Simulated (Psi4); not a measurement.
# C2H2N2S (1,3,4-Thiadiazole) at M06-2X/def2-SVP

What is the vertical ionisation energy of C2H2N2S (1,3,4-Thiadiazole) at M06-2X/def2-SVP? 

The calculation is run with Psi4 1.11.

1 further run of the same task is left out (set aside as unsound or not needed).

### Step 1. The structure to begin with

C2H2N2S: 7 atoms, total charge 0, spin state singlet. SMILES: `c1nncs1`. Geometry: relaxed at PBE0-D4/def2-TZVP.

Bond lengths: C1–N2 1.295 Å, N2–N3 1.351 Å, N3–C4 1.295 Å, C1–S5 1.712 Å, C4–S5 1.712 Å, C1–H6 1.081 Å, C4–H7 1.081 Å. Angles: C1–N2–N3 112.6°, N2–C1–S5 114.2°, N2–N3–C4 112.6°, N3–C4–S5 114.2°, C1–S5–C4 86.4°, N2–C1–H6 123.1°, S5–C1–H6 122.6°, N3–C4–H7 123.1°, S5–C4–H7 122.6°.

### Step 2. Energy and gradient at M06-2X/def2-SVP

Contents of input.json:

```json
{
  "schema_name": "qcschema_input",
  "schema_version": 1,
  "molecule": {
    "schema_name": "qcschema_molecule",
    "schema_version": 2,
    "symbols": ["C", "N", "N", "C", "S", "H", "H"],
    "geometry": [-0.83501328, 1.29829854, 1.60226099, -2.36879059, -0.22311996, 0.45306184, -1.20449253, -1.61571584, -1.34346299, 1.18523623, -1.11803756, -1.51501233, 2.22192108, 1.14335989, 0.55370865, -1.4248724, 2.56056, 3.09571154, 2.4259926, -2.04534507, -2.84626769],
    "molecular_charge": 0,
    "molecular_multiplicity": 1,
    "fix_symmetry": "c1",
    "fix_com": true,
    "fix_orientation": true
  },
  "driver": "gradient",
  "model": {
    "method": "m06-2x",
    "basis": "def2-SVP"
  },
  "keywords": {
    "puream": true,
    "e_convergence": 1e-09,
    "d_convergence": 1e-08,
    "scf_type": "pk",
    "dft_radial_points": 99,
    "dft_spherical_points": 590
  }
}
```

Started as:

```
$ psi4 --qcschema input.json -n 1 --memory 2200MB
```

stdout:

```text
[...]
  Running in c1 symmetry.
[...]
  Nuclear repulsion =  208.478373714105828
[...]
  Multiplicity = 1
[...]
  Nalpha       = 22
  Nbeta        = 22
[...]
    Number of basis functions: 84
[...]
   @RKS iter   1:  -584.56657775455994    1.06706e-01   5.85502e-03 ADIIS/DIIS
[...]
   @RKS iter  12:  -584.70762125756892   -1.13687e-12   9.44061e-09 DIIS
[...]
    Orbital Energies [Eh]
    ---------------------
    Doubly Occupied:
       1A    -89.958568     2A    -14.798137     3A    -14.797935
       4A    -10.630118     5A    -10.630071     6A     -8.326414
       7A     -6.248293     8A     -6.246192     9A     -6.244290
      10A     -1.155778    11A     -0.927313    12A     -0.920316
      13A     -0.714659    14A     -0.675128    15A     -0.602616
      16A     -0.528870    17A     -0.501445    18A     -0.501052
      19A     -0.383739    20A     -0.366537    21A     -0.356135
      22A     -0.335962
[...]
  @RKS Final Energy:  -584.70762125756892
   => Energetics <=
    Nuclear Repulsion Energy =            208.4783737141058282
    One-Electron Energy =               -1214.7649139719835603
    Two-Electron Energy =                 445.9580670145376757
    DFT Exchange-Correlation Energy =     -24.3791480142288073
    Empirical Dispersion Energy =           0.0000000000000000
    VV10 Nonlocal Energy =                  0.0000000000000000
    Total Energy =                       -584.7076212575689169
[...]
 Multipole Moments:
 ------------------------------------------------------------------------------------
     Multipole            Electronic (a.u.)      Nuclear  (a.u.)        Total (a.u.)
 ------------------------------------------------------------------------------------
 L = 1.  Multiply by 2.5417464519 to convert [e a0] to [Debye]
 Dipole X            :        -12.4887289           13.6402133            1.1514845
 Dipole Y            :         -6.4261301            7.0186884            0.5925583
 Dipole Z            :         -3.1125274            3.3994662            0.2869388
 Magnitude           :                                                    1.3264146
[...]
  -Total Gradient:
     Atom            X                  Y                   Z
    ------   -----------------  -----------------  -----------------
       1        0.004548837892     0.003053930864     0.001874633756
       2        0.000667825198     0.000347128785     0.000170998083
       3        0.000665653096     0.000336568761     0.000166256934
       4        0.005387535838     0.002065314011     0.000593261736
       5       -0.009264748432    -0.004772177455    -0.002306554071
       6        0.001869778811    -0.003976781032    -0.004708247555
       7       -0.003905883334     0.002930016231     0.004201949227
[...]
```

The result, in JSON:

```text
{
 "driver": "gradient",
 "model": {
  "method": "m06-2x",
  "basis": "def2-SVP"
 },
 "success": true,
 "return_result": [0.004548837891910157, 0.003053930864101488, 0.0018746337563897222, 0.0006678251983834316, 0.0003471287852566396, 0.00017099808311451734, 0.000665653095805907, 0.0003365687611077417, 0.000166256933628664, 0.005387535838029867, 0.0020653140105155246, 0.0005932617362514811, -0.009264748431676323, -0.004772177454528612, -0.0023065540707315688, 0.0018697788107368066, -0.003976781031979459, -0.004708247555461592, -0.0039058833344828153, 0.00293001623129438, 0.004201949226823057],
 "properties": {
  "calcinfo_nbasis": 84,
  "calcinfo_nmo": 84,
  "calcinfo_nalpha": 22,
  "calcinfo_nbeta": 22,
  "calcinfo_natom": 7,
  "nuclear_repulsion_energy": 208.47837371410583,
  "return_energy": -584.7076212575689,
  "return_gradient": [0.004548837891910157, 0.003053930864101488, 0.0018746337563897222, 0.0006678251983834316, 0.0003471287852566396, 0.00017099808311451734, 0.000665653095805907, 0.0003365687611077417, 0.000166256933628664, 0.005387535838029867, 0.0020653140105155246, 0.0005932617362514811, -0.009264748431676323, -0.004772177454528612, -0.0023065540707315688, 0.0018697788107368066, -0.003976781031979459, -0.004708247555461592, -0.0039058833344828153, 0.00293001623129438, 0.004201949226823057],
  "scf_one_electron_energy": -1214.7649139719836,
  "scf_two_electron_energy": 445.9580670145377,
  "scf_xc_energy": -24.379148014228807,
  "scf_dipole_moment": [1.151484458325804, 0.5925583182431415, 0.2869387732366495],
  "scf_total_energy": -584.7076212575689,
  "scf_total_gradient": [0.004548837891910157, 0.003053930864101488, 0.0018746337563897222, 0.0006678251983834316, 0.0003471287852566396, 0.00017099808311451734, 0.000665653095805907, 0.0003365687611077417, 0.000166256933628664, 0.005387535838029867, 0.0020653140105155246, 0.0005932617362514811, -0.009264748431676323, -0.004772177454528612, -0.0023065540707315688, 0.0018697788107368066, -0.003976781031979459, -0.004708247555461592, -0.0039058833344828153, 0.00293001623129438, 0.004201949226823057],
  "scf_iterations": 12
 }
}
```

Run time: 26 s. Hardware: 1 thread of Intel Xeon 6975P-C (Granite Rapids), shared host; peak memory 1.3 GiB.

### Step 3. The doublet cation

Contents of c2h2n2s.py:

```python
import psi4

psi4.set_memory(2200000000)
psi4.set_num_threads(1)
psi4.set_output_file('run.log', False)

geom = psi4.geometry("""
1 2
C     -0.83501328     1.29829854     1.60226099
N     -2.36879059    -0.22311996     0.45306184
N     -1.20449253    -1.61571584    -1.34346299
C      1.18523623    -1.11803756    -1.51501233
S      2.22192108     1.14335989     0.55370865
H     -1.42487240     2.56056000     3.09571154
H      2.42599260    -2.04534507    -2.84626769
units bohr
symmetry c1
""")

options = {'reference': 'uks', 'puream': True, 'e_convergence': 1e-09, 'd_convergence': 1e-08, 'scf_type': 'pk', 'dft_radial_points': 99, 'dft_spherical_points': 590, 'maxiter': 100}
psi4.set_options(options)

e_tot, wfn = psi4.gradient('m06-2x/def2-SVP', molecule=geom, return_wfn=True)
psi4.oeprop(wfn, 'WIBERG_LOWDIN_INDICES', 'DIPOLE', 'LOWDIN_CHARGES')
print('gradient / Eh bohr^-1')
print(e_tot.np.round(6))
print(f'energy = {wfn.energy():.10f} Eh')
```

Started as:

```
$ python c2h2n2s.py
```

run.log (excerpt; [...] marks lines left out):

```text
[...]
  Running in c1 symmetry.
[...]
  Nuclear repulsion =  208.478373714105828
[...]
  Multiplicity = 2
[...]
  Nalpha       = 22
  Nbeta        = 21
[...]
    Number of basis functions: 84
[...]
   @UKS iter   1:  -584.29073059070481    3.82553e-01   3.02243e-03 ADIIS/DIIS
[...]
   @UKS iter  14:  -584.33203932999447   -1.55751e-11   6.73667e-09 DIIS
[...]
   @S^2 Observed:                7.588039197E-01
[...]
  @UKS Final Energy:  -584.33203932999447
   => Energetics <=
    Nuclear Repulsion Energy =            208.4783737141058282
    One-Electron Energy =               -1203.0776378406762888
    Two-Electron Energy =                 434.4502455375385352
    DFT Exchange-Correlation Energy =     -24.1830207409624833
    Empirical Dispersion Energy =           0.0000000000000000
    VV10 Nonlocal Energy =                  0.0000000000000000
    Total Energy =                       -584.3320393299943589
[...]
  -Total Gradient:
     Atom            X                  Y                   Z
    ------   -----------------  -----------------  -----------------
       1        0.014443235358    -0.006766553392    -0.011282488045
       2       -0.058045185899     0.056672215316     0.076203615192
       3        0.043127750187    -0.064349710306    -0.079916043033
       4       -0.002151230467     0.013096528172     0.014337849765
       5        0.004353912261     0.002236562192     0.001086046433
       6        0.003467067769    -0.005672607520    -0.006947451357
       7       -0.005251939640     0.004754507944     0.006504434681
[...]
 Multipole Moments:
 ------------------------------------------------------------------------------------
     Multipole            Electronic (a.u.)      Nuclear  (a.u.)        Total (a.u.)
 ------------------------------------------------------------------------------------
 L = 1.  Multiply by 2.5417464519 to convert [e a0] to [Debye]
 Dipole X            :          0.1954260            0.2273919            0.4228178
 Dipole Y            :          0.1005519            0.1170480            0.2175999
 Dipole Z            :          0.0487177            0.0566405            0.1053582
 Magnitude           :                                                    0.4870575
[...]
```

On the terminal:

```text
gradient / Eh bohr^-1
[[ 0.014443 -0.006767 -0.011282]
 [-0.058045  0.056672  0.076204]
 [ 0.043128 -0.06435  -0.079916]
 [-0.002151  0.013097  0.014338]
 [ 0.004354  0.002237  0.001086]
 [ 0.003467 -0.005673 -0.006947]
 [-0.005252  0.004755  0.006504]]
energy = -584.3320393300 Eh
```

Run time: 48 s. Hardware: 1 thread of Intel Xeon 6975P-C (Granite Rapids), shared host; peak memory 1.3 GiB.

### Step 4. What came out

At M06-2X/def2-SVP:

| quantity | value |
| --- | --- |
| singlet C2H2N2S: total energy | -584.70762 Eh |
| singlet C2H2N2S: dipole moment | 3.37 D |
| singlet C2H2N2S: HOMO energy | -9.14 eV |
| singlet C2H2N2S: LUMO energy | -0.20 eV |
| singlet C2H2N2S: HOMO–LUMO gap | 8.94 eV |
| singlet C2H2N2S: largest force on an atom | 0.549 eV/Å |
| doublet cation: total energy | -584.33204 Eh |
| doublet cation: HOMO energy (highest over α and β) | -16.61 eV |
| doublet cation: LUMO energy (lowest over α and β) | -11.44 eV |
| doublet cation: ⟨S²⟩ | 0.759 |
| doublet cation: largest force on an atom | 5.723 eV/Å |
| vertical ionisation energy (to the doublet cation) | 10.220 eV |

Removing an electron at fixed nuclei costs 10.22 eV (236 kcal/mol). The largest force (singlet C2H2N2S) is 0.55 eV/Å: the shape isn't a stationary point for this species at this level. −ε(HOMO) before ionisation, 9.14 eV, is 1.08 eV below this ionisation energy.
